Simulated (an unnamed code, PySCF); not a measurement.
Isomers of C2H2O. Isolated molecules, 0 K electronic values unless said otherwise. Strings in code marks are SMILES.

Quantity: electronic energy of isomers of C2H2O relative to `C=C=O`, in kcal/mol.

Level 1: frozen-core CCSDTQ/6-31g // B3LYP-D3(BJ)/def2-TZVP (unnamed code)
Level 2: PBE0/cc-pVTZ // B3LYP-D3(BJ)/def2-TZVP (unnamed code)
Level 3: BP86/6-31G* // B3LYP-D3(BJ)/def2-TZVP (PySCF)
Level 4: frozen-core MP2/6-31G* // B3LYP-D3(BJ)/def2-TZVP (PySCF)

```tsv
species	level 2	level 3	level 4
`C1=CO1`	81.4	81.5	80.7
`C#CO`	37.1	43.4	38.9
```

Q: What does level 1 give for each?

A: 
- `C1=CO1`: 79.9
- `C#CO`: 33.5
